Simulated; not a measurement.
PCCl⁺, doublet: the ladder up to UCCSDT(Q)

Geometry: that of the PCCl, singlet, kept fixed.

```xyz
3

Cl    0.0000    0.0000    1.5984
C     0.0000    0.0000   -0.0287
P     0.0000    0.0000   -1.5697
```

Basis cc-pVDZ. Correlated methods freeze the noble-gas cores, which leaves 15 electrons in 39 orbitals. R marks a restricted (for open shells ROHF) determinant, U an unrestricted one. Active spaces: valence = (13e, 11o, short of the full valence) chosen from the atoms' valence shells.

Full CI isn't at hand for all of this; UCCSDT(Q) serves as the reference, and is uncertain by about the last step of the cluster series. The frozen core follows each run's orbitals, which can shift R against U totals by a few meV.

For open shells CISD is restricted-active-space CI with the open shells as a complete middle space.

The UHF ⟨S²⟩ is 0.821, the T1 diagnostic (RCCSD) is 0.0328 and the largest doubles amplitude (RCCSD) is 0.104. The T1 diagnostic (UCCSD) is 0.0329.

Q: From what is known of these methods and the diagnostics, rank them by the size of their error in total energy against UCCSDT(Q) in cc-pVDZ, smallest first (an estimate: the text doesn't fix the numbers).
A. MRCISD (valence space)
B. RCCSDT
C. BCCD(T)
D. UMP2
E. CISD

A: B (1.10 kcal/mol), C (1.79 kcal/mol), A (16.61 kcal/mol), D (32.21 kcal/mol), E (40.14 kcal/mol).

All errors are against UCCSDT(Q) in cc-pVDZ. 

Natural occupations of CASSCF (valence space) about the gap: 1.987 1.970 1.968 1.966 1.925 0.996 0.085 0.051 0.038 0.022; effectively unpaired electrons, Σ n²(2−n)², 1.08.

Cost: 87 timed runs behind this (inputs of 3 atoms) took 0.66 to 62 s of wall time each (median 3.2 s), on one thread of Arm Neoverse V2. Among them: BCCD(T)/cc-pVDZ (5 runs), 0.81 to 6.5 s each; CCSD(T)/cc-pVDZ (10 runs), 0.72 to 11 s each; CCSDT(Q)/cc-pVDZ (10 runs), 11 to 62 s each. Launch command: `dft run in.yaml --threads 1 --pin off --events-out ev --progress --plain --max-ram 2393MiB`. This isn't a like-for-like benchmark. The hosts were shared with other jobs. The program was a development build.
